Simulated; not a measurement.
The gradient vanishes at this geometry of H3Si.

```xyz
4

Si    -0.0603     0.0186     0.3381
H     -0.6124     1.2454    -0.2945
H      1.4104    -0.0658     0.1385
H     -0.7377    -1.1981    -0.1821
```
Charge 0, spin multiplicity 2.

### Question
Minimum or saddle, according to Hartree-Fock/cc-pVDZ, unrestricted?

### Answer
Minimum. Harmonic wavenumbers (cm⁻¹): 864, 1002, 1002, 2292, 2310, 2310. At this point <S²> = 0.75.
